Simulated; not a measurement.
Input (PBE0/def2-QZVPP): A basis named .json is the Basis Set Exchange file of that set.

Input:
```yaml
crystal:
  periodic: [false, false, false]
  atoms:
    - {symbol: S, position_ang: [0.00049414, 0.06450114, 1.16622654]}
    - {symbol: C, position_ang: [-0.00143610, 1.37701627, 0.02005522]}
    - {symbol: C, position_ang: [0.00130320, -1.23742310, 0.00830037]}
    - {symbol: C, position_ang: [-0.00137378, 0.74802200, -1.22132953]}
    - {symbol: C, position_ang: [0.00011948, -0.68488477, -1.24455526]}
    - {symbol: H, position_ang: [0.00253092, -2.28684857, 0.26962575]}
    - {symbol: H, position_ang: [-0.00241967, 1.31834414, -2.14933417]}
    - {symbol: H, position_ang: [0.00030568, -1.27989620, -2.15474108]}
basis:
  gaussian:
    orbitals: def2-QZVPP.json
hamiltonian:
  xc: {name: PBE0}
total_charge: -1
```

Output:

```
WARN dft: RAYON_NUM_THREADS=4 ignored (pool sized by the plan → 4); use --threads N
Functional definition: PBE0
integrals: 0.40 GiB planned
1238 factors; their error is unknown
mean field: 3.49 GiB planned
mean field evaluation 1: about -15017.4244 eV, gradient 5.4e1 eV
mean field evaluation 2: about -14998.6957 eV, gradient 9.8e1 eV
mean field evaluation 4: about -15024.3807 eV, gradient 1.2e1 eV
mean field evaluation 8: about -15024.7179 eV, gradient 1.8e-1 eV
mean field evaluation 16: about -15024.7328 eV, gradient 1.3e-4 eV
mean field -15024.73278731 eV, -552.1487458038 hartree, gradient 1.3e-5 eV, S^2 0.000000; 0 other end points of the search recorded, 0 dependent functions left out
reference -15024.73281680 eV, -552.1487468876 hartree; 22, 22 occupied and 366, 366 virtual orbitals, 1238 factors
Total energy: -15024.73281680 eV, -552.1487468876 hartree
```
